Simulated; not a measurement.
## Structure relaxation of K₃P

The calculation used DFT PBE, scalar-relativistic, plane waves, PAW. Cutoff 420 eV, Γ-centred k mesh, Gaussian smearing, no spin polarisation in the final step.

The start puts K₃P on the Li3N structure type (P6/mmm, No. 191), with P in place of N, K in place of Li, at a guessed volume.

```
CELL_PARAMETERS angstrom
5.40521 0.00000 0.00000
-2.70261 4.68105 0.00000
0.00000 0.00000 5.70464
ATOMIC_POSITIONS crystal
K 0.00000 0.00000 0.50000
K 0.33333 0.66667 0.00000
K 0.66667 0.33333 0.00000
P 0.00000 0.00000 0.00000
```

Cell and atoms relax at zero pressure; the relaxation can't lower the symmetry of the start. After a coarse first stage the cell is made exact in the group found at 0.06 Å.

The zero of energy is the elements' standard structures at the same level; no fitted shifts are applied.

(1) What does it relax into?

(2) What are its volume, energy, density and gap?

Results:

(1) It keeps P6/mmm (No. 191). The result has the Li3N structure. Conventional cell: a = 5.871 Å, c = 6.391 Å. K on Wyckoff site b (1 atom of the primitive cell) is coordinated by 2 P at 3.20 Å; K on Wyckoff site c (2 atoms of the primitive cell) is coordinated by 3 P at 3.39 Å and 3 K at 3.39 Å; P is coordinated by 2 K at 3.20 Å and 6 K at 3.39 Å.

```cif
data_structure
_symmetry_space_group_name_H-M 'P6/mmm'
_symmetry_Int_Tables_number 191
_cell_length_a 5.8706
_cell_length_b 5.8706
_cell_length_c 6.3912
_cell_angle_alpha 90.000
_cell_angle_beta 90.000
_cell_angle_gamma 120.000
_cell_volume 190.76
loop_
_atom_site_label
_atom_site_type_symbol
_atom_site_symmetry_multiplicity
_atom_site_Wyckoff_symbol
_atom_site_fract_x
_atom_site_fract_y
_atom_site_fract_z
_atom_site_occupancy
K1 K 1 b 0.00000 0.00000 0.50000 1
K2 K 2 c 0.33333 0.66667 0.00000 1
P1 P 1 a 0.00000 0.00000 0.00000 1
```

(2) The volume per atom is 47.69 Å³. The density is 1.29 g/cm³ and the energy over the elements is -0.20 eV/atom. The gap on the 12×12×8 mesh is 0 eV (a metal).

The final run used a 12×12×8 mesh on its 4-atom cell and 0.10 eV smearing. For metals, differences of a few meV/atom aren't resolved. Symmetry constrained the relaxation, so the result can be a saddle point. The steps took roughly 60 core-seconds in all.

Cost: 3 runs of about 0.97 core-minutes in all, on Intel Xeon 6975P-C (Granite Rapids) (shared hosts).